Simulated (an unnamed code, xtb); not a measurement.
Loss of H2: C2H3F3 → C2HF3 + H2

Species: C2H3F3 (1,1,2-trifluoroethane) `FCC(F)F`, singlet; C2HF3 (trifluoroethylene) `FC=C(F)F`, singlet; H2, singlet. 

Shapes, held fixed at every level: PBE0-D4/def2-TZVP. Flexible molecules stand in one conformer, not always the lowest. Programs: unnamed code, xtb 6.7.1. The zero-point and thermal change to 298 K, harmonic and unscaled (PBE0-D4/def2-TZVP), is -29.2 kJ/mol.

(1) Estimate ΔH(298 K) of this reaction.

## Answers

(1) The highest level, CCSD(T)/CBS estimate, gives ΔH(298 K) = +173.8 kJ/mol; the levels span +159.8 to +177.6. The column of differences is taken from that level and isn't an error. No measured value is set beside it here. The CBS estimate extrapolates MP2 from def2-TZVPP and def2-QZVPP and adds CCSD(T) − MP2 in the triple-zeta set, cores frozen; for H2 it overshoots the exact energy by about 1 mEh.

| level | kind | ΔH(298 K) (kJ/mol) | less CCSD(T)/CBS estimate |
| --- | --- | --- | --- |
| GFN2-xTB | semi-empirical | +171.4 | -2.4 |
| r2SCAN-D4/def2-TZVPP | meta-GGA | +165.5 | -8.3 |
| B3LYP-D4/def2-TZVPP | global hybrid | +159.8 | -14.0 |
| PBE0-D4/def2-TZVPP | global hybrid | +174.4 | +0.6 |
| B2PLYP/def2-TZVPP | double hybrid | +166.5 | -7.3 |
| MP2/def2-SVP | perturbation theory | +177.6 | +3.8 |
| CCSD(T)/def2-SVP | coupled cluster or CI | +173.4 | -0.4 |
| CCSD(T)/def2-TZVPP | coupled cluster or CI | +172.3 | -1.5 |
| CCSD(T)/CBS estimate | coupled cluster or CI | +173.8 | 0.0 |

The unnamed code was a development build.
